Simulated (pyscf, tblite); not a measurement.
# Routes from HF (SMILES F) + HO–B(F)–F (SMILES OB(F)F)

Candidate steps break at most two bonds and form at most two. Each was searched with GFN2-xTB (tblite) first. Structures and frequencies: ωB97X-D3(BJ)/def2-SVP in PySCF. Correlated levels are frozen-core, on RHF or UHF. ΔMP2 is the change of the MP2 total energy from the triple- to the quadruple-zeta basis. Energies: CCSD(T)/def2-TZVPP + ΔMP2(QZVPP), eV, from the separated reactants, singlet surface; ΔG‡ with ideal gas, 1 atm, RRHO with modes under 100 cm⁻¹ raised to 100, one conformer, R ln 2 for chiral ones without a mode under 150 cm⁻¹.

```
products                        type   ΔE‡     ΔE  ΔG‡ 298 K  ΔG‡ 900 K  ν‡ (cm⁻¹)
--------------  --------------------  ----  -----  ---------  ---------  ---------
F–B(F)–F + H₂O  four-centre exchange  0.68  -0.10       1.07       1.99      1011i
HO–B(F)–F + HF  four-centre exchange  1.86   0.00       2.14       2.96      2202i
```

Row 1: On the product side the descent ends in an adduct with a B–O contact, 0.45 eV under the separated species and 1.12 eV under the saddle at ωB97X-D3(BJ)/def2-TZVP. Row 2: The hydrogens of O–H and H–F change places, so the products are the same species as the reactants; this is not the exchange of fluorine at boron. On the reactant side the descent ends in a complex, 0.20 eV under the separated species and 1.90 eV under the saddle at ωB97X-D3(BJ)/def2-TZVP. On the product side the descent ends in a complex (not fully relaxed), 0.17 eV under the separated species and 1.88 eV under the saddle at ωB97X-D3(BJ)/def2-TZVP. 

Candidates for which no direct saddle was found, with how the search ended (this doesn't prove that none exists):
- HO–BH–F + F–F: products over 85 kcal/mol up at GFN2-xTB; not searched further

Plain bond fissions and candidates not yet searched are not listed, and one of them may be faster. Each barrier is that of the saddle found; lower ones may exist. The CCSD(T) − MP2 part came from the unnamed code, without density fitting, on the same reference.
